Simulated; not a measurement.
## Molecular dynamics of CH6BCl

Input:

```yaml
crystal:
  periodic: [false, false, false]
  atoms:
    - { symbol: B, position_ang: [-0.041869, -0.292632, 0.269527] }
    - { symbol: C, position_ang: [-0.013431, 0.069306, 1.918449] }
    - { symbol: H, position_ang: [-0.94223, -0.065124, 2.507653] }
    - { symbol: H, position_ang: [0.86711, -0.234821, 2.51903] }
    - { symbol: H, position_ang: [0.092404, 1.162707, 1.739985] }
    - { symbol: H, position_ang: [1.039741, -0.130681, -0.25099] }
    - { symbol: H, position_ang: [-1.07683, 0.056673, -0.253714] }
    - { symbol: Cl, position_ang: [-0.23064, -2.440751, 0.360563] }
    - { symbol: H, position_ang: [-0.128255, -1.311476, 1.349097] }
basis:
  gaussian: { orbitals: def2-SVP }
hamiltonian:
  xc: pbe
md:
  timestep: 0.5
  n_steps: 200
  ensemble: nve
  temperature: 300.0
  initial_velocities: maxwell_boltzmann
  seed: 5666
```

Launched with:

```bash
$ dft run input.yaml --threads 1 --pin off --max-ram 2048MiB --backend cpu --events-out ev --progress --plain --runs-dir out
```

It starts at the highest image of a converged band, a first-order saddle point between two minima.

Output, in part (one step line in 3, the closing report, with atoms numbered from 0):

```
md step     0: t =     0.00 fs  T =   300.0 K  F+E_penalty+E_count = -14319.39957531 eV  E_kin = 0.271446 eV  conserved = -14319.12812931 eV  (26 SCF iters)
md step     3: t =     1.50 fs  T =   253.1 K  F+E_penalty+E_count = -14319.35650801 eV  E_kin = 0.228968 eV  conserved = -14319.12754045 eV  (29 SCF iters)
md step     6: t =     3.00 fs  T =   188.8 K  F+E_penalty+E_count = -14319.29781540 eV  E_kin = 0.170844 eV  conserved = -14319.12697145 eV  (29 SCF iters)
md step     9: t =     4.50 fs  T =   180.2 K  F+E_penalty+E_count = -14319.29053265 eV  E_kin = 0.163063 eV  conserved = -14319.12746935 eV  (29 SCF iters)
md step    12: t =     6.00 fs  T =   172.2 K  F+E_penalty+E_count = -14319.28340307 eV  E_kin = 0.155821 eV  conserved = -14319.12758207 eV  (29 SCF iters)
md step    15: t =     7.50 fs  T =   146.7 K  F+E_penalty+E_count = -14319.25989172 eV  E_kin = 0.132742 eV  conserved = -14319.12714988 eV  (29 SCF iters)
md step    18: t =     9.00 fs  T =   158.3 K  F+E_penalty+E_count = -14319.27032142 eV  E_kin = 0.143208 eV  conserved = -14319.12711311 eV  (28 SCF iters)
md step    21: t =    10.50 fs  T =   209.7 K  F+E_penalty+E_count = -14319.31749511 eV  E_kin = 0.189767 eV  conserved = -14319.12772806 eV  (29 SCF iters)
md step    24: t =    12.00 fs  T =   221.9 K  F+E_penalty+E_count = -14319.32865407 eV  E_kin = 0.200742 eV  conserved = -14319.12791191 eV  (29 SCF iters)
md step    27: t =    13.50 fs  T =   177.5 K  F+E_penalty+E_count = -14319.28778142 eV  E_kin = 0.160588 eV  conserved = -14319.12719305 eV  (30 SCF iters)
md step    30: t =    15.00 fs  T =   165.2 K  F+E_penalty+E_count = -14319.27670016 eV  E_kin = 0.149520 eV  conserved = -14319.12718000 eV  (30 SCF iters)
md step    33: t =    16.50 fs  T =   195.9 K  F+E_penalty+E_count = -14319.30474565 eV  E_kin = 0.177260 eV  conserved = -14319.12748598 eV  (30 SCF iters)
md step    36: t =    18.00 fs  T =   233.5 K  F+E_penalty+E_count = -14319.33854667 eV  E_kin = 0.211267 eV  conserved = -14319.12727960 eV  (30 SCF iters)
md step    39: t =    19.50 fs  T =   297.2 K  F+E_penalty+E_count = -14319.39616230 eV  E_kin = 0.268889 eV  conserved = -14319.12727300 eV  (30 SCF iters)
md step    42: t =    21.00 fs  T =   385.5 K  F+E_penalty+E_count = -14319.47640046 eV  E_kin = 0.348791 eV  conserved = -14319.12760980 eV  (30 SCF iters)
md step    45: t =    22.50 fs  T =   453.6 K  F+E_penalty+E_count = -14319.53805660 eV  E_kin = 0.410393 eV  conserved = -14319.12766373 eV  (29 SCF iters)
md step    48: t =    24.00 fs  T =   497.9 K  F+E_penalty+E_count = -14319.57767806 eV  E_kin = 0.450512 eV  conserved = -14319.12716602 eV  (29 SCF iters)
md step    51: t =    25.50 fs  T =   580.1 K  F+E_penalty+E_count = -14319.65209582 eV  E_kin = 0.524876 eV  conserved = -14319.12721950 eV  (28 SCF iters)
md step    54: t =    27.00 fs  T =   691.8 K  F+E_penalty+E_count = -14319.75380824 eV  E_kin = 0.625937 eV  conserved = -14319.12787097 eV  (29 SCF iters)
md step    57: t =    28.50 fs  T =   756.8 K  F+E_penalty+E_count = -14319.81245372 eV  E_kin = 0.684773 eV  conserved = -14319.12768064 eV  (27 SCF iters)
md step    60: t =    30.00 fs  T =   807.6 K  F+E_penalty+E_count = -14319.85766166 eV  E_kin = 0.730696 eV  conserved = -14319.12696596 eV  (28 SCF iters)
md step    63: t =    31.50 fs  T =   929.9 K  F+E_penalty+E_count = -14319.96903176 eV  E_kin = 0.841425 eV  conserved = -14319.12760653 eV  (28 SCF iters)
md step    66: t =    33.00 fs  T =  1044.7 K  F+E_penalty+E_count = -14320.07359022 eV  E_kin = 0.945233 eV  conserved = -14319.12835694 eV  (28 SCF iters)
md step    69: t =    34.50 fs  T =  1058.7 K  F+E_penalty+E_count = -14320.08561414 eV  E_kin = 0.957945 eV  conserved = -14319.12766871 eV  (28 SCF iters)
md step    72: t =    36.00 fs  T =  1054.0 K  F+E_penalty+E_count = -14320.08100677 eV  E_kin = 0.953671 eV  conserved = -14319.12733550 eV  (28 SCF iters)
md step    75: t =    37.50 fs  T =  1073.3 K  F+E_penalty+E_count = -14320.09929220 eV  E_kin = 0.971117 eV  conserved = -14319.12817476 eV  (28 SCF iters)
md step    78: t =    39.00 fs  T =  1019.4 K  F+E_penalty+E_count = -14320.05055872 eV  E_kin = 0.922368 eV  conserved = -14319.12819035 eV  (28 SCF iters)
md step    81: t =    40.50 fs  T =   906.3 K  F+E_penalty+E_count = -14319.94682495 eV  E_kin = 0.820010 eV  conserved = -14319.12681469 eV  (27 SCF iters)
md step    84: t =    42.00 fs  T =   909.7 K  F+E_penalty+E_count = -14319.94999935 eV  E_kin = 0.823120 eV  conserved = -14319.12687975 eV  (28 SCF iters)
md step    87: t =    43.50 fs  T =  1028.1 K  F+E_penalty+E_count = -14320.05815441 eV  E_kin = 0.930253 eV  conserved = -14319.12790113 eV  (28 SCF iters)
md step    90: t =    45.00 fs  T =  1134.2 K  F+E_penalty+E_count = -14320.15378890 eV  E_kin = 1.026255 eV  conserved = -14319.12753383 eV  (27 SCF iters)
md step    93: t =    46.50 fs  T =  1258.7 K  F+E_penalty+E_count = -14320.26613108 eV  E_kin = 1.138934 eV  conserved = -14319.12719671 eV  (27 SCF iters)
md step    96: t =    48.00 fs  T =  1433.6 K  F+E_penalty+E_count = -14320.42525251 eV  E_kin = 1.297157 eV  conserved = -14319.12809591 eV  (27 SCF iters)
md step    99: t =    49.50 fs  T =  1539.5 K  F+E_penalty+E_count = -14320.52160209 eV  E_kin = 1.392999 eV  conserved = -14319.12860297 eV  (28 SCF iters)
md step   102: t =    51.00 fs  T =  1515.4 K  F+E_penalty+E_count = -14320.49868402 eV  E_kin = 1.371150 eV  conserved = -14319.12753429 eV  (28 SCF iters)
md step   105: t =    52.50 fs  T =  1490.9 K  F+E_penalty+E_count = -14320.47624382 eV  E_kin = 1.348981 eV  conserved = -14319.12726293 eV  (27 SCF iters)
md step   108: t =    54.00 fs  T =  1502.3 K  F+E_penalty+E_count = -14320.48736394 eV  E_kin = 1.359282 eV  conserved = -14319.12808173 eV  (28 SCF iters)
md step   111: t =    55.50 fs  T =  1452.8 K  F+E_penalty+E_count = -14320.44228437 eV  E_kin = 1.314509 eV  conserved = -14319.12777572 eV  (28 SCF iters)
md step   114: t =    57.00 fs  T =  1376.7 K  F+E_penalty+E_count = -14320.37271679 eV  E_kin = 1.245668 eV  conserved = -14319.12704839 eV  (25 SCF iters)
md step   117: t =    58.50 fs  T =  1363.5 K  F+E_penalty+E_count = -14320.36118127 eV  E_kin = 1.233699 eV  conserved = -14319.12748238 eV  (28 SCF iters)
md step   120: t =    60.00 fs  T =  1357.5 K  F+E_penalty+E_count = -14320.35645390 eV  E_kin = 1.228290 eV  conserved = -14319.12816388 eV  (27 SCF iters)
md step   123: t =    61.50 fs  T =  1278.2 K  F+E_penalty+E_count = -14320.28396877 eV  E_kin = 1.156551 eV  conserved = -14319.12741797 eV  (28 SCF iters)
md step   126: t =    63.00 fs  T =  1217.4 K  F+E_penalty+E_count = -14320.22842378 eV  E_kin = 1.101483 eV  conserved = -14319.12694108 eV  (28 SCF iters)
md step   129: t =    64.50 fs  T =  1233.8 K  F+E_penalty+E_count = -14320.24405959 eV  E_kin = 1.116344 eV  conserved = -14319.12771561 eV  (28 SCF iters)
md step   132: t =    66.00 fs  T =  1240.4 K  F+E_penalty+E_count = -14320.24992913 eV  E_kin = 1.122340 eV  conserved = -14319.12758892 eV  (26 SCF iters)
md step   135: t =    67.50 fs  T =  1248.7 K  F+E_penalty+E_count = -14320.25676551 eV  E_kin = 1.129847 eV  conserved = -14319.12691898 eV  (28 SCF iters)
md step   138: t =    69.00 fs  T =  1339.1 K  F+E_penalty+E_count = -14320.33898374 eV  E_kin = 1.211661 eV  conserved = -14319.12732308 eV  (28 SCF iters)
md step   141: t =    70.50 fs  T =  1456.0 K  F+E_penalty+E_count = -14320.44564646 eV  E_kin = 1.317429 eV  conserved = -14319.12821736 eV  (28 SCF iters)
md step   144: t =    72.00 fs  T =  1494.0 K  F+E_penalty+E_count = -14320.47941366 eV  E_kin = 1.351834 eV  conserved = -14319.12757968 eV  (27 SCF iters)
md step   147: t =    73.50 fs  T =  1530.2 K  F+E_penalty+E_count = -14320.51172624 eV  E_kin = 1.384584 eV  conserved = -14319.12714204 eV  (28 SCF iters)
md step   150: t =    75.00 fs  T =  1613.8 K  F+E_penalty+E_count = -14320.58843019 eV  E_kin = 1.460232 eV  conserved = -14319.12819784 eV  (28 SCF iters)
md step   153: t =    76.50 fs  T =  1619.8 K  F+E_penalty+E_count = -14320.59392336 eV  E_kin = 1.465645 eV  conserved = -14319.12827828 eV  (27 SCF iters)
md step   156: t =    78.00 fs  T =  1532.6 K  F+E_penalty+E_count = -14320.51419395 eV  E_kin = 1.386758 eV  conserved = -14319.12743547 eV  (28 SCF iters)
md step   159: t =    79.50 fs  T =  1464.3 K  F+E_penalty+E_count = -14320.45222711 eV  E_kin = 1.324908 eV  conserved = -14319.12731920 eV  (27 SCF iters)
md step   162: t =    81.00 fs  T =  1430.1 K  F+E_penalty+E_count = -14320.42218924 eV  E_kin = 1.293986 eV  conserved = -14319.12820373 eV  (27 SCF iters)
md step   165: t =    82.50 fs  T =  1329.6 K  F+E_penalty+E_count = -14320.33085490 eV  E_kin = 1.203088 eV  conserved = -14319.12776668 eV  (27 SCF iters)
md step   168: t =    84.00 fs  T =  1225.4 K  F+E_penalty+E_count = -14320.23538535 eV  E_kin = 1.108770 eV  conserved = -14319.12661516 eV  (27 SCF iters)
md step   171: t =    85.50 fs  T =  1255.2 K  F+E_penalty+E_count = -14320.26306408 eV  E_kin = 1.135708 eV  conserved = -14319.12735611 eV  (27 SCF iters)
md step   174: t =    87.00 fs  T =  1338.5 K  F+E_penalty+E_count = -14320.33903775 eV  E_kin = 1.211067 eV  conserved = -14319.12797114 eV  (28 SCF iters)
md step   177: t =    88.50 fs  T =  1388.4 K  F+E_penalty+E_count = -14320.38378527 eV  E_kin = 1.256247 eV  conserved = -14319.12753814 eV  (27 SCF iters)
md step   180: t =    90.00 fs  T =  1454.2 K  F+E_penalty+E_count = -14320.44309635 eV  E_kin = 1.315827 eV  conserved = -14319.12726919 eV  (27 SCF iters)
md step   183: t =    91.50 fs  T =  1558.3 K  F+E_penalty+E_count = -14320.53816115 eV  E_kin = 1.409970 eV  conserved = -14319.12819159 eV  (28 SCF iters)
md step   186: t =    93.00 fs  T =  1584.3 K  F+E_penalty+E_count = -14320.56179085 eV  E_kin = 1.433465 eV  conserved = -14319.12832552 eV  (28 SCF iters)
md step   189: t =    94.50 fs  T =  1524.3 K  F+E_penalty+E_count = -14320.50636215 eV  E_kin = 1.379209 eV  conserved = -14319.12715267 eV  (25 SCF iters)
md step   192: t =    96.00 fs  T =  1510.6 K  F+E_penalty+E_count = -14320.49448193 eV  E_kin = 1.366815 eV  conserved = -14319.12766650 eV  (28 SCF iters)
md step   195: t =    97.50 fs  T =  1493.8 K  F+E_penalty+E_count = -14320.47965571 eV  E_kin = 1.351607 eV  conserved = -14319.12804822 eV  (28 SCF iters)
md step   198: t =    99.00 fs  T =  1414.8 K  F+E_penalty+E_count = -14320.40771997 eV  E_kin = 1.280139 eV  conserved = -14319.12758132 eV  (27 SCF iters)
md step   200: t =   100.00 fs  T =  1354.8 K  F+E_penalty+E_count = -14320.35309477 eV  E_kin = 1.225845 eV  conserved = -14319.12724988 eV  (25 SCF iters)
Total energy: -14320.35313205 eV, -526.2632709188 hartree
Atom 0 at    -0.085898    -1.024987    -0.801236 Å, force     0.076743    -1.968635     0.933746 eV/Å
Atom 1 at    -0.016762     1.242671     3.552470 Å, force    -1.837147    -0.706070     0.904938 eV/Å
Atom 2 at     0.532681     2.101203     3.930836 Å, force     0.167044     0.517937     0.276178 eV/Å
Atom 3 at     0.626892     0.360561     3.561859 Å, force     0.275154    -0.393331    -0.013311 eV/Å
Atom 4 at    -0.375854     1.426370     2.537345 Å, force    -0.008074     0.149788    -0.499612 eV/Å
Atom 5 at     1.005554    -0.513432    -0.753729 Å, force     0.112118    -0.044194     0.078094 eV/Å
Atom 6 at    -1.031076    -0.494544    -1.339330 Å, force    -0.200502    -0.291178     0.113136 eV/Å
Atom 7 at    -0.214432    -2.740550     0.005040 Å, force     0.012749     2.310187    -1.114699 eV/Å
Atom 8 at    -0.964396     1.013120     4.189982 Å, force     1.401915     0.425496    -0.678470 eV/Å
Dipole moment:     0.009175     0.153793    -0.072820 e Å
```

The run went to its last step. The conserved energy stayed within 0.18 meV per atom of its start (net change 0.098 meV per atom), so the integration is sound. The kinetic energy rose, since the run started high on the potential surface and went downhill. It ends in pieces (BClH2 + CH4), so much of that is their flight and rotation, not heat. A run of 0.1 ps of so small a system gives no equilibrium averages. The orbitals stay closed-shell, which can raise the energy where a bond breaks towards radicals; this wasn't checked here.

Between its relaxed ends the band would form B1–Cl8, C2–H9 and break B1–C2, Cl8–H9. These pairs go: B1–Cl8 2.16 → 1.90 Å, C2–H9 1.50 → 1.16 Å, B1–C2 1.69 → 4.91 Å, Cl8–H9 1.50 → 5.67 Å. In the last frame they stand as after the step (other bonds may differ from the relaxed reactants and products). It ends as BClH2 + CH4. Pairs count as bonded within 1.25 times the sum of covalent radii (0.12 Å more for H–H).

Last frame:

```xyz
9
Properties=species:S:1:pos:R:3
B -0.086 -1.025 -0.801
C -0.017 1.243 3.553
H 0.533 2.101 3.931
H 0.627 0.361 3.562
H -0.376 1.426 2.537
H 1.006 -0.513 -0.754
H -1.031 -0.494 -1.339
Cl -0.214 -2.741 0.005
H -0.964 1.013 4.190
```

The run took 5.2 min on 1 thread of Arm Neoverse V2 (shared host), peak memory 0.14 GiB.
